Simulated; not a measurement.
Calculated with an electronic-structure code (gas phase, PBE0-D4/def2-TZVP geometries, no zero-point term in ΔE). CBS: MP2 limit from def2 TZ/QZ plus the TZ coupled-cluster correction, frozen cores. This one scheme is used for every species, atoms too. DFT in def2-TZVPP. B3LYP here is the variant with VWN-RPA as its local correlation; programs differ in this. HSE06 is defined as in plane-wave codes. No spin–orbit coupling; open shells (•) take unrestricted orbitals. Spin–orbit coupling would lower the free atoms: a little for F. Each species was taken in one conformer, which may not be the lowest.

Reaction (homolysis of the C–F bond): `CSCF` → `[CH2]SC`• + F•

`CSCF`:

Cartesian coordinates in Å:
```
C -1.010 -0.660 -0.659
S 0.784 -0.535 -0.715
C 1.055 0.582 0.640
F 0.660 1.876 0.365
H -1.344 -1.080 0.291
H -1.471 0.314 -0.824
H -1.306 -1.332 -1.465
H 2.128 0.582 0.841
H 0.505 0.253 1.526
```

`[CH2]SC`•:

```xyz
8

C    -0.383    1.234    0.802
S     0.144    0.846   -0.762
C     0.282   -0.940   -0.663
H    -0.414    0.491    1.586
H    -0.576    2.274    1.017
H     1.003   -1.226    0.103
H     0.633   -1.291   -1.634
H    -0.690   -1.387   -0.449
```

(1) What is ΔE at CCSD(T)/CBS? (Estimate.)

(2) What do these levels give: PBE-D4, r2SCAN-D4, ωB97M-V, revPBE, BLYP, B3LYP, HSE06, RPA@PBE/def2-TZVPP, MP2/def2-TZVPP, HF/def2-QZVPP, SCS-MP2/def2-QZVPP, HF/CBS(def2)? (Estimate.)

Largest T1 diagnostic among the species: 0.018.

## Answers

(1) Computed: +4.73 eV.

(2) Computed: PBE-D4 4.82, r2SCAN-D4 4.52, ωB97M-V 4.71, revPBE 4.52, BLYP 4.59, B3LYP 4.51, HSE06 4.56, RPA@PBE/def2-TZVPP 4.20, MP2/def2-TZVPP 4.91, HF/def2-QZVPP 2.91, SCS-MP2/def2-QZVPP 4.87, HF/CBS(def2) 2.91 eV.

From r2SCAN to r2SCAN0 (25 % exact exchange), in def2-TZVPP and without D4, ΔE moves by −0.21 eV: exact exchange takes away binding that semilocal exchange gives to molecules. At CCSD(T), def2-SVP lies −0.29 eV from the extrapolated value and def2-TZVPP −0.16 eV: correlation converges slowly with the basis, and small sets miss more of it in the bonded molecule than in its fragments.

Wall-clock times of runs on species here (8 to 9 atoms): PBE-D4/def2-TZVPP single point (2 runs), 2.9 to 3.2 s each; CCSD(T)/def2-SVP single point (2 runs), 3.4 to 3.8 s each; wB97M-V/def2-TZVPP single point (2 runs), 12 to 13 s each; B97M-V/def2-TZVPP single point (2 runs), 12 to 13 s each; PBE0-D4/def2-TZVP relaxation (2 runs), 24 to 25 s each; PBE0-D4/def2-TZVP vibrational analysis (2 runs), 79 s to 2.3 min each. They ran on 2 threads of Arm Neoverse V1 (where recorded). Some hosts were shared, so the times are rough. The program was a development build.
